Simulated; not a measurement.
Input file for the program: R-B2PLYP/def2-TZVPPD on C2H6O (SMILES CCO). Files ending in .json are basis or fitting sets from the Basis Set Exchange.

Input:
```yaml
crystal:
  periodic: [false, false, false]
  atoms:
    - {symbol: C, position_ang: [-1.29794830, 0.43422704, 3.51739256]}
    - {symbol: C, position_ang: [-0.26366094, -0.67226723, 3.43590078]}
    - {symbol: O, position_ang: [0.91390984, -0.27514645, 2.71616528]}
    - {symbol: H, position_ang: [-2.18899298, 0.08203294, 4.04188422]}
    - {symbol: H, position_ang: [-1.58747137, 0.76098658, 2.51833508]}
    - {symbol: H, position_ang: [-0.90853944, 1.29500958, 4.06826225]}
    - {symbol: H, position_ang: [0.01825208, -1.02281670, 4.43435720]}
    - {symbol: H, position_ang: [-0.65597579, -1.52501704, 2.88210169]}
    - {symbol: H, position_ang: [1.29326531, 0.49866067, 3.14814224]}
basis:
  gaussian:
    orbitals: def2-TZVPPD.json
hamiltonian:
  xc: {name: B2PLYP}
magnetization: {spin_polarized: false}
correlation: {electrons: outside_noble_gas}
scf: {lower_state_search: off}
```

Question: Give the final energy of this run.

Answer: -154.9790 hartree.
